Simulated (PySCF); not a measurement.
An unknown is described by computed data only.

Elements present: C, H and O. Monoisotopic mass: 71.0502 u (electron mass counted); charge -1.

| Property | Result |
| --- | --- |
| Couplings | largest of the computed one-bond spin–spin couplings (means over like bonds): 13C–1H +159.4, 13C–1H +157.4, 13C–1H +149.5, 13C–1H +127.0 (×3), 13C–1H +126.2, 13C–13C +72.6, 13C–13C +43.5, 13C–13C +35.2 Hz [B3LYP/pcJ-1, spin–dipole term left out] |
| 1H NMR | chemical shifts (computed TMS as zero) by class: 5.70 (1 H), 5.35 (1 H), 4.37 (1 H), 3.96 (1 H), 0.63 (3 H) ppm [GIAO PBE0/pcSseg-1] |
| 13C NMR | chemical shifts (computed TMS as zero) by class: 176.1 (1 C), 93.9 (1 C), 86.7 (1 C), 35.6 (1 C) ppm [GIAO PBE0/pcSseg-1] |
| NMR, other nuclei | isotropic shieldings of nuclei other than C and H, by class: 167 (1 O) ppm [GIAO PBE0/pcSseg-1] |
| Rotational structure | rotational constants A, B, C: 8.604, 3.680, 2.901 GHz [PBE0-D3(BJ)/def2-SVP] |

The electronic properties come from PySCF, for the isolated species, density fitting. Levels stand in brackets. The structure is a single PBE0-D3(BJ)/def2-SVP conformer in the gas phase; no vibrational or solvent corrections. The geometry's basis has no diffuse functions, a weakness for an anion. The HOMO energy is positive, so at this level the finite basis confines the outermost electrons. No diffuse functions stand in pcJ-1 and pcSseg-1, which bears on an anion's orbital energies. NMR classes are plain means over equivalent atoms (diastereotopic ones count apart unless rotation or inversion swaps them), as if these changed places fast.

Question: Which formula fits the mass and the elements?

Answer: C4H7O (calculated 71.0502). No other formula that holds each of these elements comes within 0.0003 u with a fitting electron parity and a possible valence count.

Question: Give a SMILES that accounts for the data.

Answer: Numbering: `[CH2:1]=[CH:2][C@H:3]([CH3:4])[O-:5]`. 4 carbons fall into 4 classes; from least to most shielded: alkene CH carbon [C2] (176.1 ppm), terminal =CH2 carbon [C1] (93.9 ppm), sp3 carbon bound to oxygen [C3] (86.7 ppm), methyl carbon [C4] (35.6 ppm). Hydrogen classes from least to most shielded: 1 H on an alkene CH carbon, C2 (5.70 ppm), 1 H on an sp3 carbon bound to oxygen, C3 (5.35 ppm), 1 H on a terminal =CH2 carbon, C1 (4.37 ppm), 1 H on a terminal =CH2 carbon, C1 (3.96 ppm), 3 H on a methyl carbon, C4 (0.63 ppm, a mean of values up to 0.6 ppm apart in this geometry). The other shieldings belong to: 167 ppm, alkoxide oxygen [O5]. The couplings run between: +159.4 Hz, terminal =CH2 carbon [C1] and its hydrogen; +157.4 Hz, terminal =CH2 carbon [C1] and its hydrogen; +149.5 Hz, alkene CH carbon [C2] and its hydrogen; +127.0 Hz, methyl carbon [C4] and its hydrogen (with 2 like pairs); +126.2 Hz, sp3 carbon bound to oxygen [C3] and its hydrogen; +72.6 Hz, terminal =CH2 carbon [C1] and alkene CH carbon [C2]; +43.5 Hz, alkene CH carbon [C2] and sp3 carbon bound to oxygen [C3]; +35.2 Hz, sp3 carbon bound to oxygen [C3] and methyl carbon [C4]. The optimised geometry has point group C1 and is an asymmetric top. Structure: `C=C[C@H](C)[O-]`. Computed isomers that give other values at the same levels: `C=C([O-])CC` (smallest rotational constant: 3.044 GHz; this holds for the one conformer computed); `CC/C=C\[O-]` (rotational constant A: 12.256 GHz; this holds for the one conformer computed); `C/C=C(/C)[O-]` (rotational constant A: 9.875 GHz; this holds for the one conformer computed). The assignments are read from this structure; whether some other isomer fits the data as well wasn't checked. The mirror image fits equally.

Conformer computed: `[CH2:1]=[CH:2][C@H:3]([CH3:4])[O-:5]`: C1–C2–C3–C4 -117°.

Wall time of the runs with 12 atoms in the input: PBE0/pcSseg-1 NMR shielding, 12 s; PBE0-D3(BJ)/def2-SVP geometry optimisation (4 runs), 15 to 40 s each; B3LYP/pcJ-1 indirect spin-spin coupling, 19 s. They ran on one thread (processor not recorded). This isn't a like-for-like benchmark.
